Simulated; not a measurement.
in.yaml

```yaml
crystal:
  periodic: [false, false, false]
  atoms:
    - {symbol: Al, position_ang: [0.000000, 0.000000, 0.000000]}
    - {symbol: H, position_ang: [0.621180, 1.410429, 0.625916]}
    - {symbol: H, position_ang: [-0.624953, -1.407416, 0.628935]}
    - {symbol: H, position_ang: [-0.629895, 1.403521, -0.632699]}
    - {symbol: H, position_ang: [0.633669, -1.406534, -0.622152]}
basis:
  gaussian: {orbitals: aug-cc-pVDZ}
total_charge: 1
magnetization: {spin_polarized: false, initial_magnetization: 2}
correlation: {active_space: {window: {electrons: 4, orbitals: 4}, states: [{multiplicity: 3, irrep: Sigma, weights: [1]}]}}
```

```sh
$ dft run in.yaml --threads 1 --pin off --events-out ev --progress --plain --max-ram 2393MiB
```

Problem. One thing in this input was set wrong on purpose, beside settings that are merely unusual. What is the gravest fault, and what does the program do?

Solution. Irrep not in the group. How the run ends: stopped by an error.
```
the irreps are read with x along [0.709, 0.000, -0.705], y along [0.705, 0.004, 0.709] and z along [0.003, -1.000, 0.002] of the geometry given
1079 factors; integrals over basis functions are off by at most 2.2e-7 eV
mean field evaluation 1: about -6632.3806 eV, gradient 7.6e0 eV
mean field evaluation 2: about -6632.3806 eV, gradient 7.6e0 eV
mean field evaluation 4: about -6632.8829 eV, gradient 2.0e-1 eV
mean field evaluation 8: about -6632.8836 eV, gradient 3.5e-4 eV
mean field evaluation 16: about -6632.5167 eV, gradient 2.3e0 eV
mean field -6632.88360278 eV, -243.7539764723 hartree, gradient 3.1e-7 eV, S^2 2.000000; 2 other end points of the search recorded, 0 dependent functions left out
reference -6632.88360278 eV, -243.7539764723 hartree; 9, 7 occupied and 54, 56 virtual orbitals, 1079 factors
Error: the irrep Sigma is not accepted for these orbitals, which take A1, B1, B2, A2, or 1 to 4
```

The run behind this (5 atoms in its input) lasted 0.69 s of wall time on one thread of Arm Neoverse V2. The host was shared, so the time is rough. The program was a development build.
